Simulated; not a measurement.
Scan of CH2, singlet (an excited state: the ground state is a triplet): symmetric bend, bond length relaxed. Scanned: H-C-H angle. Other coordinates (C-H bond length) were minimised at PBE0/def2-TZVP.

The free coordinates were minimised at PBE0/def2-TZVP in PySCF; the energy column is full CI/cc-pVDZ, frozen core (unnamed code), in kcal/mol.

| a / ° | C-H bond length / Å | E |
|---|---|---|
| 173.44 | 1.068 | 30.0 |
| 165.83 | 1.070 | 29.0 |
| 154.20 | 1.075 | 25.2 |
| 147.86 | 1.079 | 21.9 |
| 139.15 | 1.085 | 16.5 |
| 133.44 | 1.089 | 12.7 |
| 122.07 | 1.097 | 6.0 |
| 117.87 | 1.100 | 4.0 |
| 109.76 | 1.106 | 1.2 |
| 101.08 | 1.113 | 0.0 |
| 91.07 | 1.122 | 1.4 |
| 83.90 | 1.129 | 4.4 |
| 77.18 | 1.137 | 8.8 |
| 67.63 | 1.151 | 17.9 |
| 60 | 1.167 | 27.7 |

The scan ran from 180.0 to 60.0; beyond the range shown the relaxed coordinates jump or full CI changes its symmetry label.
